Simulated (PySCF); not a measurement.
Gas-phase reaction: 5 C2H3Cl + CH3Cl ⇌ 3 CH2Cl2 + 2 C4H6 (cyclic)

Energies from PySCF, thermal terms from the rigid-rotor harmonic-oscillator model, ideal gas at 1 bar. † marks an energy on the PBE0/def2-TZVP geometry and frequencies; other levels use their own. MP2 and CCSD(T) freeze the core. 6-31G* has spherical d functions here. All species are closed-shell singlets. B3LYP is the form with VWN-RPA correlation. MP2 isn't extrapolated to the basis-set limit. CCSD(T) isn't extrapolated to the basis-set limit.

```tsv
level	ΔH°(298 K), kJ
B3LYP/def2-TZVP†	(withheld)
CCSD(T)/def2-SVP†	(withheld)
CCSD(T)/def2-TZVPP†	15
HF/6-31G*	37
HF/def2-TZVP†	(withheld)
M06-2X/def2-TZVP†	8
MP2/def2-TZVPP†	-13
PBE/def2-TZVP†	(withheld)
PBE0/def2-SVP†	-45
PBE0/def2-TZVP	-20
```

### Question
Complete the blanks.

### Answer

- B3LYP/def2-TZVP†, ΔH°(298 K), kJ: 60
- CCSD(T)/def2-SVP†, ΔH°(298 K), kJ: 14
- HF/def2-TZVP†, ΔH°(298 K), kJ: 59
- PBE/def2-TZVP†, ΔH°(298 K), kJ: 8
